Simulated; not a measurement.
Mulliken charges of C3H3F3 (`F/C=C/C(F)F`) from PBE/def2-TZVPP (PBE0-D4/def2-TZVP geometry).

```json
{"atom": "F1", "x (Å)": "1.506", "y (Å)": "-2.081", "z (Å)": "-0.055", "charge (e)": "-0.143"}
{"atom": "C2", "x (Å)": "1.061", "y (Å)": "-0.837", "z (Å)": "0.089", "charge (e)": "0.087"}
{"atom": "C3", "x (Å)": "-0.204", "y (Å)": "-0.525", "z (Å)": "-0.119", "charge (e)": "-0.150"}
{"atom": "C4", "x (Å)": "-0.714", "y (Å)": "0.860", "z (Å)": "0.043", "charge (e)": "0.265"}
{"atom": "F5", "x (Å)": "-1.285", "y (Å)": "1.285", "z (Å)": "-1.118", "charge (e)": "-0.159"}
{"atom": "F6", "x (Å)": "0.286", "y (Å)": "1.727", "z (Å)": "0.343", "charge (e)": "-0.167"}
{"atom": "H7", "x (Å)": "1.836", "y (Å)": "-0.142", "z (Å)": "0.389", "charge (e)": "0.107"}
{"atom": "H8", "x (Å)": "-0.922", "y (Å)": "-1.282", "z (Å)": "-0.414", "charge (e)": "0.099"}
{"atom": "H9", "x (Å)": "-1.476", "y (Å)": "0.949", "z (Å)": "0.826", "charge (e)": "0.061"}
```

Problem. By hand: the dipole of these point charges (1 e Å = 4.8032 D).

Solution. Σ q r = (-0.110, -0.046, 0.216) e Å, of length 0.247 e Å = 1.19 D.

Problem. How does the dipole of the full density compare? (An estimate is asked.)

Solution. Computed: (-0.085, -0.132, 0.226) e Å, 1.32 D; the point charges give 0.90 times that, at 19° from its direction.

Point charges leave out the atoms' own dipoles, such as those of lone pairs, and Mulliken's split depends on the basis, so the two needn't agree.

Wall-clock times of runs on this molecule (9 atoms): PBE0-D4/def2-TZVPP single point, 1.6 s; PBE0-D4/def2-TZVP relaxation, 17 s; PBE0-D4/def2-TZVP vibrational analysis, 81 s. They ran on 4 threads of Arm Neoverse V2. The hosts were shared, so the times are rough. The program was a development build.
